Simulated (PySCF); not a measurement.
C3H6Cl (SMILES [CH2-]CCCl), charge -1, singlet, at the geometry of the source list, with bond 5-1 at 1.3 times its length. Base run: HF/3-21G run with PySCF.

Geometry (Å):
```xyz
10

C      0.0498    -0.6841     0.0000
C      1.5227    -0.2870     0.0000
C     -0.8428     0.5411     0.0000
H     -0.1791    -1.2939     0.8792
H     -0.2478    -1.4768    -1.1430
Cl    -2.5756     0.0979     0.0000
H      1.7720     0.3059    -0.8847
H      1.7720     0.3059     0.8847
H     -0.6700     1.1540     0.8865
H     -0.6700     1.1540    -0.8865
```
Charge -1, spin multiplicity 1.
All else is at PySCF's defaults.
Base energy -573.58775 Eh.

Each row names what was changed in the base input (with any setting that the change needs).

| change | ΔE vs base (µEh) | SCF cycles |
|---|---|---|
| base | 0.0 | 10 |
| DIIS = EDIIS | 0.0 | 30 |
| diis_space = 12 | 0.0 | 10 |
| init_guess = 1e | 0.0 | 14 |
| diis_space = 2 | 0.0 | 14 |
| init_guess = atom | 0.0 | 10 |
| diis = off; damp = 0.6 (with mf.diis_start_cycle = 200; with mf.max_cycle = 150) | 0.0 | 37 |
| conv_tol = 1e-11 | 0.0 | 12 |
| conv_tol = 1e-4 | 0.4 | 6 |
| solver = newton; init_guess = 1e | 0.0 | - |
| conv_tol = 1e-12 | 0.0 | 13 |
| damp = 0.5; diis_start_cycle = 5 | 0.0 | 12 |
| init_guess = huckel | 0.0 | 11 |
